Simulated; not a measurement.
Input file for the program: U-r2SCAN/cc-pV(T+d)Z on SiH, 2S+1 = 2, a point of a bond scan (R = 1.224 Å). Files ending in .json are basis or fitting sets from the Basis Set Exchange.

Input:
```yaml
crystal:
  periodic: [false, false, false]
  atoms:
    - {symbol: Si, position_ang: [-0.00000000, -0.00000000, -0.10197149]}
    - {symbol: H, position_ang: [0.00000000, 0.00000000, 1.12168638]}
basis:
  gaussian:
    orbitals: cc-pV_T+d_Z.json
hamiltonian:
  xc: {name: r2SCAN}
magnetization: {spin_polarized: true, initial_magnetization: 1}
```

The log:

```
WARN dft: RAYON_NUM_THREADS=1 ignored (pool sized by the plan → 1); use --threads N
Functional definition: r2SCAN
integrals: 0.01 GiB planned
358 factors; their error is unknown
mean field: 0.12 GiB planned
mean field evaluation 1: about -7888.5567 eV, gradient 9.2e0 eV
mean field evaluation 2: about -7888.9641 eV, gradient 5.1e0 eV
mean field evaluation 4: about -7889.1405 eV, gradient 1.8e-1 eV
mean field evaluation 8: about -7889.1336 eV, gradient 2.4e-3 eV
mean field evaluation 16: about -7889.1336 eV, gradient 2.7e-5 eV
mean field evaluation 32: about -7889.1008 eV, gradient 4.5e-1 eV
mean field -7889.13363957 eV, -289.9203138073 hartree, gradient 3.7e-6 eV, S^2 0.760590; 4 other end points of the search recorded, 0 dependent functions left out
reference -7889.13364885 eV, -289.9203141485 hartree; 8, 7 occupied and 45, 46 virtual orbitals, 358 factors
Total energy: -7889.13364885 eV, -289.9203141485 hartree
```

The calculation finished and met its thresholds.

Cost: very roughly 2.4 core-seconds.
